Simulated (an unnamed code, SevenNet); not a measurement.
K₃Sb (P6₃/mmc, No. 194): properties by level of theory

| level (code) | lattice parameter a (Å) | c axis length (Å) | enthalpy of formation (eV/atom) |
|---|---|---|---|
| SevenNet-0 (SevenNet) | … | … | -0.437 |
| LDA (unnamed code) | … | … | … |
| PBEsol (unnamed code) | … | 10.677 | -0.412 |
| PBE-D4 (unnamed code) | … | 10.761 | -0.333 |
| r²SCAN-D4 (unnamed code) | 6.053 | 10.722 | -0.534 |
| r²SCAN+rVV10 (unnamed code) | 6.027 | 10.685 | … |

Task: Some entries are withheld; supply them.

Result: 
- SevenNet-0 (SevenNet), lattice parameter a (Å): 6.099
- SevenNet-0 (SevenNet), c axis length (Å): 10.872
- LDA (unnamed code), lattice parameter a (Å): 5.884
- LDA (unnamed code), c axis length (Å): 10.426
- LDA (unnamed code), enthalpy of formation (eV/atom): -0.465
- PBEsol (unnamed code), lattice parameter a (Å): 6.016
- PBE-D4 (unnamed code), lattice parameter a (Å): 6.064
- r²SCAN+rVV10 (unnamed code), enthalpy of formation (eV/atom): -0.551

The unnamed code's density-functional and Hartree–Fock values are scalar-relativistic unless marked +SOC, with PAW data made under PBE.

Static lattice: no zero-point or thermal effects. With D4, an interatomic distance lies near a switch of the dispersion term, which can move the relaxed cell.
